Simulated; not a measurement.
in.yaml

```yaml
crystal:
  periodic: [false, false, false]
  atoms:
    - {symbol: Si, position_ang: [0.157117, -0.004982, 1.769023]}
    - {symbol: As, position_ang: [-0.087555, 0.003392, -0.639030]}
    - {symbol: H, position_ang: [1.023529, 1.065096, -0.905368]}
    - {symbol: H, position_ang: [1.106631, -1.178436, -0.887153]}
basis:
  gaussian: {orbitals: cc-pVDZ}
magnetization: {spin_polarized: false, initial_magnetization: 3}
hamiltonian: {xc: {name: r2SCAN}}
correlation: {method: ccsd_t, electrons: valence}
```

```sh
$ dft run in.yaml --threads 1 --pin off --events-out ev --progress --plain --max-ram 2393MiB
```

Log:

```
601 factors; integrals over basis functions are off by at most 1.0e-3 eV
mean field evaluation 1: about -68745.5079 eV, gradient 7.2e0 eV
mean field evaluation 2: about -68745.5066 eV, gradient 7.2e0 eV
mean field evaluation 4: about -68745.8034 eV, gradient 1.9e0 eV
mean field evaluation 8: about -68745.8427 eV, gradient 2.1e-1 eV
mean field evaluation 16: about -68745.8431 eV, gradient 5.6e-5 eV
mean field -68745.84311754 eV, -2526.3631369636 hartree, gradient 2.2e-6 eV, S^2 3.750000; 0 other end points of the search recorded, 0 dependent functions left out
mean field evaluation 32: about -68685.9018 eV, gradient 1.5e-4 eV
14 core orbitals not correlated: weight in the atoms' cores, before any rotation towards them, 1.000 or more for the frozen orbitals, at most 0.000 for the correlated occupied ones
reference -68685.25493538 eV, -2524.1365623371 hartree; 12, 9 occupied and 29, 32 virtual orbitals, 601 factors
second order -5.35477564 eV of doubles, -0.43152375 eV of singles
cycle   1  -6.17258251 eV  change   -3.9e-1 eV  update   6.8e-2
cycle   2  -6.39756314 eV  change   -2.2e-1 eV  update   2.5e-2
cycle   3  -6.43852121 eV  change   -4.1e-2 eV  update   1.1e-2
cycle   4  -6.44309833 eV  change   -4.6e-3 eV  update   4.9e-3
cycle   5  -6.44485777 eV  change   -1.8e-3 eV  update   2.3e-3
cycle   6  -6.44432100 eV  change    5.4e-4 eV  update   1.1e-3
cycle   7  -6.44460460 eV  change   -2.8e-4 eV  update   4.9e-4
cycle   8  -6.44467103 eV  change   -6.6e-5 eV  update   2.1e-4
cycle   9  -6.44460710 eV  change    6.4e-5 eV  update   1.0e-4
cycle  10  -6.44460905 eV  change   -2.0e-6 eV  update   4.3e-5
cycle  11  -6.44459900 eV  change    1.0e-5 eV  update   1.8e-5
perturbative correction -0.23037863 eV, -0.0084662585 hartree
Total energy: -68691.92991301 eV, -2524.3818632408 hartree
```

Ran on 1 thread of Arm Neoverse V1, shared host: 8 s wall, 0.16 GiB peak host memory.
